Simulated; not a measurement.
We consider rock-salt CaTe, described by r²SCAN-D4 (PAW).

Run with plane-wave cutoff 560 eV, 10×10×10 k mesh, Fermi–Dirac smearing 0.01 eV, scalar-relativistic PAW data made under PBE.

Response to compression and expansion:

```json
[
 {"V (Å³/atom)": "30.116", "P (GPa)": "2.89", "direct gap at Γ (eV)": "3.351", "smallest gap on the k mesh (eV)": "1.737"},
 {"V (Å³/atom)": "30.756", "P (GPa)": "1.83", "direct gap at Γ (eV)": "3.378", "smallest gap on the k mesh (eV)": "1.803"},
 {"V (Å³/atom)": "31.397", "P (GPa)": "0.87", "direct gap at Γ (eV)": "3.401", "smallest gap on the k mesh (eV)": "1.866"},
 {"V (Å³/atom)": "32.038", "P (GPa)": "0.00", "direct gap at Γ (eV)": "3.421", "smallest gap on the k mesh (eV)": "1.923"},
 {"V (Å³/atom)": "32.679", "P (GPa)": "-0.78", "direct gap at Γ (eV)": "3.438", "smallest gap on the k mesh (eV)": "1.977"},
 {"V (Å³/atom)": "33.320", "P (GPa)": "-1.49", "direct gap at Γ (eV)": "3.453", "smallest gap on the k mesh (eV)": "2.027"},
 {"V (Å³/atom)": "33.960", "P (GPa)": "-2.13", "direct gap at Γ (eV)": "3.465", "smallest gap on the k mesh (eV)": "2.074"}
]
```

The fundamental gap (1.92 eV at the equilibrium volume, with added k points) lies elsewhere than Γ–Γ.

Spin–orbit coupling is not included; with these elements it can move the gap by several tenths of an eV or more.
